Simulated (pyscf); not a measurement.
# Routes from `[SiH2][O][SiH3]` [doublet] + `[OH2]`

Candidate steps break at most two bonds and form at most two. Each was searched with GFN2-xTB (tblite) first. Structures and frequencies: ωB97X-D3(BJ)/def2-SVP in PySCF. Energies: ωB97M-D3(BJ)/def2-TZVP, kcal/mol, from the separated reactants, doublet surface; ΔG‡ with ideal gas, 1 atm, RRHO with modes under 100 cm⁻¹ raised to 100, one conformer, R ln 2 for chiral ones without a mode under 150 cm⁻¹.

```
products                             type   ΔE‡     ΔE  ΔG‡ 298 K  ΔG‡ 900 K  ν‡ (cm⁻¹)
-------------------  --------------------  ----  -----  ---------  ---------  ---------
HO–SiH₂–O–SiH₃ + H•     substitution at O  19.7  -12.6       28.5       50.2      1002i
HO–SiH•–O–SiH₃ + H₂  four-centre exchange  31.5  -20.5       40.8       63.6      1395i
```

Row 1: On the reactant side the descent ends in a complex (not fully relaxed), 4.9 kcal/mol under the separated species and 23.6 kcal/mol under the saddle at ωB97X-D3(BJ)/def2-TZVP. 

Plain bond fissions and candidates not yet searched are not listed, and one of them may be faster. Each barrier is that of the saddle found; lower ones may exist.
